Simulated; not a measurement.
A run for the program: U-CCSD(T)/cc-pVTZ on CH4O (SMILES CO), a point of a bond scan (R = 0.962 Å).

Input:
```yaml
crystal:
  periodic: [false, false, false]
  atoms:
    - {symbol: C, position_ang: [-0.62975669, 0.15473928, 0.15036511]}
    - {symbol: O, position_ang: [0.67883928, -0.24765555, -0.22921204]}
    - {symbol: H, position_ang: [-0.79856416, 0.05001788, 1.22795987]}
    - {symbol: H, position_ang: [-1.32460837, -0.50222009, -0.37088788]}
    - {symbol: H, position_ang: [-0.84623247, 1.18809559, -0.14286853]}
    - {symbol: H, position_ang: [1.31723090, 0.31691533, 0.21730226]}
basis:
  gaussian:
    orbitals: cc-pVTZ
correlation: {method: ccsd_t, electrons: outside_noble_gas}
scf: {omitted_lower_state_checks: [cluster_reference]}
magnetization: {spin_polarized: true, initial_magnetization: 0}
```

Program output:

```
WARN dft: RAYON_NUM_THREADS=1 ignored (pool sized by the plan → 1); use --threads N
Functional definition: HF
these checks for a lower state are left out or cut short: cluster_reference
integrals: 0.27 GiB planned
659 factors; integrals over basis functions are off by at most 9.5e-4 eV
mean field: 0.23 GiB planned
mean field evaluation 1: about -3130.0696 eV, gradient 2.1e1 eV
mean field evaluation 2: about -3130.0704 eV, gradient 2.1e1 eV
mean field evaluation 4: about -3131.7142 eV, gradient 1.8e0 eV
mean field evaluation 8: about -3131.7333 eV, gradient 7.7e-5 eV
mean field -3131.73330158 eV, -115.0890760680 hartree, gradient 7.9e-7 eV, S^2 0.000000; 0 other end points of the search recorded, 0 dependent functions left out
2 core orbitals not correlated
reference -3131.73330158 eV, -115.0890760680 hartree; 7, 7 occupied and 107, 107 virtual orbitals, 659 factors
second order -11.65457986 eV of doubles, -0.00000000 eV of singles
coupled cluster: 0.72 GiB planned
cycle   1  -11.85295606 eV  change   -2.0e-1 eV  update   6.0e-2
cycle   2  -12.11463216 eV  change   -2.6e-1 eV  update   1.7e-2
cycle   3  -12.16163605 eV  change   -4.7e-2 eV  update   6.9e-3
cycle   4  -12.15952344 eV  change    2.1e-3 eV  update   1.4e-3
cycle   5  -12.15965466 eV  change   -1.3e-4 eV  update   5.5e-4
cycle   6  -12.15975490 eV  change   -1.0e-4 eV  update   1.7e-4
cycle   7  -12.15971868 eV  change    3.6e-5 eV  update   6.2e-5
cycle   8  -12.15972748 eV  change   -8.8e-6 eV  update   2.2e-5
cycle   9  -12.15972540 eV  change    2.1e-6 eV  update   5.9e-6
perturbative correction -0.40244506 eV, -0.0147895830 hartree
Total energy: -3144.29547203 eV, -115.5507273172 hartree
Checks for a lower state left out: cluster_reference
```

The run converged.

Cost: about 7 core-seconds (a rough figure).
